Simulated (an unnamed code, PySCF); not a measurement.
Species: C6H11S, net charge 0, doublet state. It need not be the lowest isomer of its formula. 
Structure (B3LYP-D3(BJ)/def2-TZVP (unnamed code) minimum search):
```xyz
18

C     -2.1985    -0.7016     0.2955
C     -1.8639     0.7377     0.1239
C     -0.4580     1.1783     0.3394
C      0.5391     0.2485    -0.3722
C      0.2621    -1.2165    -0.0382
C     -1.1719    -1.6073    -0.4036
S      2.2797     0.7304    -0.0681
H     -2.1988    -0.9570     1.3696
H     -3.2067    -0.9150    -0.0649
H     -2.6496     1.4748     0.0261
H     -0.3054     2.2084     0.0166
H     -0.2157     1.1559     1.4158
H      0.4346     0.3884    -1.4518
H      0.9786    -1.8534    -0.5585
H      0.4234    -1.3699     1.0350
H     -1.3008    -1.5247    -1.4870
H     -1.3523    -2.6522    -0.1406
H      2.2647     0.5226     1.2602
```
Charge 0, spin multiplicity 2.


Wanted: enthalpy of formation at 298 K (from the atomisation energy, B3LYP-D3(BJ)/def2-TZVP harmonic zero-point and thermal terms from PySCF, and the atoms' enthalpies of formation in the G2/97 table; no spin-orbit terms, and no core term in the frozen-core levels), in kJ/mol. Correlated levels leave the core frozen unless marked. UHF or UKS for open shells. Spin-orbit coupling is left out. No relativistic terms. The coupled-cluster limit lacks core correlation, which all-electron functionals hold. Basis-set limits of correlation are two-point, X^-3; Hartree-Fock from the larger set. The bracket is a focal-point correction in the basis named.

| level | program | enthalpy of formation at 298 K (kJ/mol) |
|---|---|---|
| HF/6-31G | unnamed code | 2202.6 |
| PBE-D3(BJ)/def2-TZVPD | unnamed code + dftd3 | -74.3 |

Question: Estimate the value at RI-MP2/CBS(cc-pV(T+d)Z,cc-pV(Q+d)Z)+[CCSD(T)-MP2]/cc-pV(T+d)Z as computed with the unnamed code.

Answer: 105.3 kJ/mol
